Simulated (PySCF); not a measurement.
# quartet N2H: levels of theory compared

Aim: a comparison of 5 runs (UHF/STO-3G, UHF/3-21G, UB3LYP/6-31G*, U-revPBE/def2-TZVPPD, UM06-L/def2-TZVPPD) of quartet N2H. Input form: a Python script.

The calculation is run with PySCF 2.14.0.

2 further runs of the same task are left out: 1 that didn't finish, 1 set aside as unsound or not needed.

### 1 The system as given

N2H has 3 atoms, charge 0, and is taken as a quartet. SMILES of the parent species: `[N]=N`. The shape is that of a PBE0-D4/def2-TZVP optimisation. That shape belongs to the parent species and isn't relaxed for this state.

Bond lengths: N1–N2 1.165 Å, N2–H3 1.057 Å. Angles: N1–N2–H3 117.5°.

### 2 The energy at UHF/STO-3G (run 1)

start.xyz

```xyz
3

N      0.710530    -0.606720     0.326180
N     -0.268660    -0.217710    -0.170100
H     -0.441870     0.824430    -0.156080
```

job.py

```python
from pyscf import gto, scf

molecule = gto.M(
    atom='start.xyz',
    basis='sto-3g',
    spin=3,
    charge=0,
    max_memory=1860,
    verbose=3,
)

mf = scf.UHF(molecule)
mf.conv_tol = 1e-10
mf.kernel()
if not mf.converged:
    mf = mf.newton().run(mf.mo_coeff, mf.mo_occ)

energy = mf.e_tot
print('E = %.10f Eh' % energy)
```

Started as:

```bash
$ OMP_NUM_THREADS=1 python job.py
```

Output:

```text
WARN: HOMO 0.113843645045314 >= LUMO -0.356748143211214

converged SCF energy = -107.798833030415  <S^2> = 3.7512946  2S+1 = 4.0006472
E = -107.7988330304 Eh
```

Wall time 0.57 s (1 thread of Arm Neoverse V2, shared host); peak memory 0.099 GiB.

### 3 The energy at UHF/3-21G (run 2)

start.xyz: that of step 2 with these lines changed.

```diff
@@ -1,3 +1,3 @@
 3
-
+HN2
 N      0.710530    -0.606720     0.326180
```

input.py

```python
from pyscf import gto

mol = gto.M(
    atom='start.xyz',
    charge=0,
    basis='3-21g',
    max_memory=1860,
    verbose=4,
    spin=3,
)

hf = mol.UHF()
hf.conv_tol = 1e-10
hf.kernel()
if not hf.converged:
    hf = hf.newton().run(hf.mo_coeff, hf.mo_occ)

e_tot = hf.e_tot
print('E(%s) = %.9f' % ('HF', e_tot))
```

Started as:

```bash
$ OMP_NUM_THREADS=1 python input.py
```

Output:

```text
PySCF version 2.14.0

[... 38 lines left out ...]
WARN: HOMO 0.0413000787087308 >= LUMO -0.396554305714055
[... 70 lines left out ...]
converged SCF energy = -108.609166773492  <S^2> = 3.7590919  2S+1 = 4.0045434
E(HF) = -108.609166773
```

Wall time 0.69 s (1 thread of Arm Neoverse V2, shared host); peak memory 0.12 GiB.

Runs 3 to 4 aren't shown in full; the table further down has their settings and results.

### 4 The energy at UM06-L/def2-TZVPPD (run 5)

run.py

```python
from pyscf import gto, dft

mol = gto.M(
    atom='''
N      1.342707    -1.146535     0.616391
N     -0.507694    -0.411412    -0.321442
H     -0.835013     1.557947    -0.294948
''',
    basis='def2-tzvppd',
    verbose=3,
    spin=3,
    unit='bohr',
    max_memory=1860,
)

myscf = dft.UKS(mol, xc='m06-l')
myscf.conv_tol = 1e-10
myscf.grids.level = 5
myscf.kernel()
if not myscf.converged:
    myscf = myscf.newton().run(myscf.mo_coeff, myscf.mo_occ)

e_final = myscf.e_tot
print('Final energy', e_final)
```

Started as:

```bash
$ OMP_NUM_THREADS=1 python run.py
```

Output:

```text
WARN: HOMO -0.0848059592314172 >= LUMO -0.396088189418467

WARN: HOMO -0.115494536747867 >= LUMO -0.295085706298366

WARN: HOMO -0.123762635558577 >= LUMO -0.29518874298126

WARN: HOMO -0.125247091361025 >= LUMO -0.287232329958343

WARN: HOMO -0.120846578352065 >= LUMO -0.278937612619067

WARN: HOMO -0.123292346466933 >= LUMO -0.279667628146463

WARN: HOMO -0.122807852538472 >= LUMO -0.27812786856169

WARN: HOMO -0.122977656548457 >= LUMO -0.277610779729635

WARN: HOMO -0.123005941045641 >= LUMO -0.277190444845644

WARN: HOMO -0.123012299664033 >= LUMO -0.277046205775477

WARN: HOMO -0.12301400026606 >= LUMO -0.277059891529206

WARN: HOMO -0.123015890882868 >= LUMO -0.277052888019057

WARN: HOMO -0.123015149450467 >= LUMO -0.277054066673067

WARN: HOMO -0.123015312946258 >= LUMO -0.277054340778108

converged SCF energy = -109.842075563473  <S^2> = 3.7619338  2S+1 = 4.0059625
Final energy -109.84207556347314
```

It took 34 s on 1 thread of Arm Neoverse V2, shared host; peak memory 0.5 GiB.

### 5 All runs side by side

```
run                                level  integration grid  energy (Eh)  dipole moment (D)  HOMO energy (eV)   ⟨S²⟩  wall time
  1                           UHF/STO-3G                 –  -107.798833               1.62             -7.09  3.751     0.57 s
  2                            UHF/3-21G                 –  -108.609167               1.99             -9.05  3.759     0.69 s
  3  UB3LYP/6-31G* (spherical functions)                 5  -109.799770               1.29             -4.17  3.755      4.2 s
  4                 U-revPBE/def2-TZVPPD                 5  -109.831570               1.03             -3.22  3.755       12 s
  5                   UM06-L/def2-TZVPPD                 5  -109.842076               0.96             -3.35  3.762       34 s
```

### 6 What came out

```
                                 quantity          value
                      run 5: total energy  -109.84208 Eh
                     run 5: dipole moment         0.96 D
run 5: HOMO energy (highest over α and β)       -3.35 eV
                              run 5: ⟨S²⟩          3.762
```

**Reading.** The dipole moment (its size) runs from 0.96 D (UM06-L/def2-TZVPPD) to 1.99 D (UHF/3-21G). The two ends differ in method and basis. Totals of different functionals can't be ranked against each other. In run 1 the basis is minimal, so the values are rough. All runs together took 51 s, the longest 34 s.
